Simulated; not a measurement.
# What each rung costs, and what it gives

Saddle point of C$_{2}$H$_{6}$N$_{2}$, closed shell (C₂H₆N₂ (CC(=N)N) → C₂H₆N₂ (CC(=N)N); bonds formed: H1–N5; bonds broken: H1–N2), PBE0-D4/def2-TZVP structure:

H1  (-1.243, -0.461, 1.391)
N2  (0.086, -0.616, 1.380)
C3  (-0.183, -0.084, 0.202)
C4  (0.781, 0.290, -0.869)
N5  (-1.494, 0.078, 0.190)
H6  (0.997, -0.529, 1.807)
H7  (1.695, -0.300, -0.806)
H8  (0.336, 0.155, -1.855)
H9  (1.041, 1.346, -0.766)
H10  (-2.015, 0.121, -0.674)
(Å)

Barriers are electronic and count from the start structure reached by relaxing down the imaginary mode.

Basis: as named in each row; cores frozen in the correlated methods. B3LYP uses VWN-RPA correlation. Extrapolation: Hartree–Fock as exp(−7.88 √X), correlation as X^−2.97.

Times are rough, for one single point on 4 threads of a shared host (Oxide Virtual Turin-like).

The estimate by CCSD(T) at an estimated basis limit (MP2 extrapolated from triple and quadruple zeta, plus CCSD(T) − MP2 in triple zeta) is 46.27 kcal/mol.

```json
{"method": "HF", "basis": "STO-3G", "time (s)": "under 1", "barrier (kcal/mol)": "67.48", "method less estimate": "21.21"}
{"method": "PBE-D4", "basis": "STO-3G", "time (s)": "under 1", "barrier (kcal/mol)": "32.76", "method less estimate": "-13.52"}
{"method": "SPW92", "basis": "def2-SVP", "time (s)": "under 1", "barrier (kcal/mol)": "32.67", "method less estimate": "-13.61"}
{"method": "B3LYP-D4", "basis": "6-31G", "time (s)": "under 1", "barrier (kcal/mol)": "45.20", "method less estimate": "-1.07"}
{"method": "PBE-D4", "basis": "def2-SVP", "time (s)": "1", "barrier (kcal/mol)": "37.00", "method less estimate": "-9.28"}
{"method": "PBE0-D4", "basis": "def2-SVP", "time (s)": "1", "barrier (kcal/mol)": "41.93", "method less estimate": "-4.34"}
{"method": "SPW92", "basis": "def2-TZVPP", "time (s)": "1", "barrier (kcal/mol)": "35.41", "method less estimate": "-10.87"}
{"method": "PBE-D4", "basis": "def2-TZVPP", "time (s)": "2", "barrier (kcal/mol)": "39.58", "method less estimate": "-6.69"}
{"method": "BHLYP-D4", "basis": "def2-TZVPP", "time (s)": "2", "barrier (kcal/mol)": "50.89", "method less estimate": "4.61"}
{"method": "BLYP-D4", "basis": "def2-TZVPP", "time (s)": "2", "barrier (kcal/mol)": "42.48", "method less estimate": "-3.79"}
{"method": "PBE0-D4", "basis": "def2-TZVPP", "time (s)": "2", "barrier (kcal/mol)": "43.97", "method less estimate": "-2.31"}
{"method": "B3LYP-D4", "basis": "def2-TZVPP", "time (s)": "3", "barrier (kcal/mol)": "45.70", "method less estimate": "-0.57"}
{"method": "r2SCAN-D4", "basis": "def2-TZVPP", "time (s)": "3", "barrier (kcal/mol)": "43.10", "method less estimate": "-3.18"}
{"method": "r2SCAN0-D4", "basis": "def2-TZVPP", "time (s)": "3", "barrier (kcal/mol)": "46.04", "method less estimate": "-0.24"}
{"method": "CAM-B3LYP-D4", "basis": "def2-TZVPP", "time (s)": "3", "barrier (kcal/mol)": "46.55", "method less estimate": "0.27"}
{"method": "wB97M-V", "basis": "def2-SVP", "time (s)": "3", "barrier (kcal/mol)": "43.52", "method less estimate": "-2.75"}
{"method": "CCSD(T)", "basis": "def2-SVP", "time (s)": "4", "barrier (kcal/mol)": "46.40", "method less estimate": "0.13"}
{"method": "B2PLYP", "basis": "def2-TZVPP", "time (s)": "5", "barrier (kcal/mol)": "45.70", "method less estimate": "-0.57"}
{"method": "PBE-QIDH", "basis": "def2-TZVPP", "time (s)": "5", "barrier (kcal/mol)": "46.00", "method less estimate": "-0.27"}
{"method": "RPA on PBE", "basis": "def2-TZVPP", "time (s)": "6", "barrier (kcal/mol)": "45.78", "method less estimate": "-0.49"}
{"method": "B97M-V", "basis": "def2-TZVPP", "time (s)": "6", "barrier (kcal/mol)": "46.37", "method less estimate": "0.10"}
{"method": "wB97X-V", "basis": "def2-TZVPP", "time (s)": "6", "barrier (kcal/mol)": "46.81", "method less estimate": "0.54"}
{"method": "wB97M-V", "basis": "def2-TZVPP", "time (s)": "6", "barrier (kcal/mol)": "46.08", "method less estimate": "-0.19"}
{"method": "MP2", "basis": "def2-QZVPP", "time (s)": "18", "barrier (kcal/mol)": "44.61", "method less estimate": "-1.66"}
{"method": "CCSD(T)", "basis": "def2-TZVPP", "time (s)": "52", "barrier (kcal/mol)": "46.78", "method less estimate": "0.50"}
```

All methods are single points on the PBE0-D4 structures.

The T1 diagnostic stays at or below 0.017.
